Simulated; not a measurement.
# CH4AlB: composite energy at a relaxed geometry in Python

The task is a composite energy at a relaxed geometry, for CH4AlB. SMILES: [BH]1[CH2][AlH]1.

Computed with the Python package of the program. The levels of theory stand in the script.

## 1. Starting point

Bond lengths: B1–C2 1.586 Å, B1–Al3 2.050 Å, C2–Al3 1.859 Å, B1–H4 1.168 Å, C2–H5 1.093 Å, C2–H6 1.128 Å, Al3–H7 1.642 Å. Angles: B1–C2–Al3 72.5°, B1–C2–H5 112.8°, B1–C2–H6 114.2°, Al3–C2–H5 116.1°, Al3–C2–H6 116.6°, H5–C2–H6 116.7°, C2–B1–Al3 59.9°, C2–B1–H4 147.2°, Al3–B1–H4 152.5°, B1–Al3–C2 47.6°, B1–Al3–H7 159.0°, C2–Al3–H7 153.4°.

ch4alb.xyz, read by the script:

```xyz
7

B    -0.97970   -0.06110   -0.56060
C    -0.03720    0.55730    0.55570
Al    0.91610   -0.79420   -0.29410
H    -1.99390    0.00390   -1.13580
H    -0.38210    0.33900    1.56940
H     0.29280    1.61590    0.34900
H     2.24520   -1.72880   -0.52950
```

## 2. The script

ch4alb.py reads:

```python
from dataclasses import dataclass

import dft as az
import numpy as np


@dataclass(frozen=True)
class Settings:
    basis: str = "def2-SVP"
    functional: str = "pbe0"
    vdw: str = "d4"


opts = Settings()


def main() -> None:
    geometry = az.Crystal.molecule_from_extxyz("ch4alb.xyz")

    setup = geometry.calculation().basis(gaussian=opts.basis).functional(opts.functional, dispersion=opts.vdw)
    symbols = [site.symbol for site in geometry.cartesian_sites]
    start = np.array([site.position_ang for site in geometry.cartesian_sites], dtype=float)
    rep = setup.relax(force_tolerance=0.01).run(threads=1, pin="off").report
    end = np.array(rep["positions_ang"])
    print("final positions (A) and the move of each atom")
    for symbol, xyz, old in zip(symbols, end, start):
        print(f"{symbol:2s} {xyz[0]:10.5f} {xyz[1]:10.5f} {xyz[2]:10.5f}   {np.linalg.norm(xyz - old):7.4f}")

    minimum = az.Crystal.molecule()
    for symbol, place in zip(symbols, end):
        minimum = minimum.atom(symbol, place.tolist())
    at_minimum = minimum.calculation()
    level = lambda method, basis: at_minimum.basis(gaussian=basis).correlation(method).run(threads=1, pin="off").report
    small, large, cluster = level("mp2", "cc-pVDZ"), level("mp2", "cc-pVTZ"), level("ccsd_t", "cc-pVDZ")
    corr = lambda each: (each["free_energy_ev"] - each["reference_energy_ev"]) / 27.211386246
    mp2_limit = (27 * corr(large) - 8 * corr(small)) / 19
    pieces = {"HF / cc-pVTZ": large["reference_energy_ev"] / 27.211386246, "MP2 correlation, DZ-TZ limit": mp2_limit, "CCSD(T) - MP2 / cc-pVDZ": corr(cluster) - corr(small)}
    for name, value in pieces.items():
        print(f"{name:32s} {value:14.6f} Ha")
    print(f"{'sum':32s} {sum(pieces.values()):14.6f} Ha")
    print("T1 diagnostic", round(cluster["correlation"]["coupled_cluster"]["t1_diagnostic"], 4))


if __name__ == "__main__":
    main()
```

## 3. Launch

Started as:

```
$ python ch4alb.py
```

The program printed:

```text
final positions (A) and the move of each atom
B    -0.92523   -0.02877   -0.67891    0.1342
C    -0.14702    0.62607    0.38416    0.2150
Al    0.66082   -1.15053   -0.44194    0.4626
H    -1.96472    0.24792   -1.20560    0.2555
H     0.82810    0.32676    0.85066    1.4076
H    -0.44079    1.55366    0.89573    0.9170
H     2.05004   -1.64312    0.15000    0.7121
HF / cc-pVTZ                        -306.739265 Ha
MP2 correlation, DZ-TZ limit          -0.383225 Ha
CCSD(T) - MP2 / cc-pVDZ               -0.049301 Ha
sum                                 -307.171792 Ha
T1 diagnostic 0.0146
```

Wall time 39 s (1 thread of Arm Neoverse V1, shared host); peak memory 0.3 GiB.

## 4. Path of the relaxation of run 0

The steps of the relaxation:

```csv
step,E - E(step 1) (eV),largest force component (eV/Å)
1,0.0000,1.9946
2,-0.3264,0.6666
3,-0.3753,0.2586
4,-0.4750,0.7148
5,-0.6493,0.8705
6,-0.8615,1.0575
7,-1.0427,1.0624
8,-1.1379,0.6715
9,-1.2167,0.8107
10,-1.2523,0.6462
11,-1.2973,0.4097
12,-1.3143,0.1639
13,-1.3197,0.0640
14,-1.3204,0.0235
15,-1.3204,0.0609
16,-1.3204,0.0061
```

Step 1 is the start. Step 15 was tried and not accepted.

Before: Bond lengths: B1–C2 1.586 Å, B1–Al3 2.050 Å, C2–Al3 1.859 Å, B1–H4 1.168 Å, C2–H5 1.093 Å, C2–H6 1.128 Å, Al3–H7 1.642 Å. Angles: B1–C2–Al3 72.5°, B1–C2–H5 112.8°, B1–C2–H6 114.2°, Al3–C2–H5 116.1°, Al3–C2–H6 116.6°, H5–C2–H6 116.7°, C2–B1–Al3 59.9°, C2–B1–H4 147.2°, Al3–B1–H4 152.5°, B1–Al3–C2 47.6°, B1–Al3–H7 159.0°, C2–Al3–H7 153.4°.

After: Bond lengths: B1–C2 1.471 Å, B1–Al3 1.957 Å, C2–Al3 2.119 Å, B1–H4 1.198 Å, C2–H5 1.122 Å, C2–H6 1.099 Å, Al3–H7 1.588 Å. Angles: B1–C2–Al3 63.1°, B1–C2–H5 129.9°, B1–C2–H6 124.8°, Al3–C2–H5 66.9°, Al3–C2–H6 172.2°, H5–C2–H6 105.3°, C2–B1–Al3 74.9°, C2–B1–H4 132.4°, Al3–B1–H4 152.8°, B1–Al3–C2 42.1°, B1–Al3–H7 158.7°, C2–Al3–H7 116.6°.

Run 0 is this relaxation; the runs after it count from 1.

## 5. The runs side by side

One row for each of the 3 runs:

```csv
run,basis,method,energy (eV),iterations in all,CPU time (s)
1,cc-pVDZ,mp2,-8354.0603,11,0.54
2,cc-pVTZ,mp2,-8356.5253,11,2.3
3,cc-pVDZ,ccsd_t,-8355.4019,17,1.4
```

## 6. Results

```
        quantity           value
   T1 diagnostic          0.0146
composite energy  -307.171792 Ha
   runs compared               3
```

**Reading.** All 3 runs converged, in 11 to 17 cycles. A T1 diagnostic under about 0.02 supports a single-reference treatment, as here. Run 0: After 14 moves the largest shift is 1.408 Å, of atom 5 (H). So large a move can change the bonding: the results belong to the relaxed structure. The sum leaves out core correlation, relativity, the Hartree-Fock basis error and zero-point energy; a DZ-TZ extrapolation is rough. Inner cores stay frozen, so this is valence correlation. For Al to Cl the sets with a tight d function, cc-pV(X+d)Z, are usual.
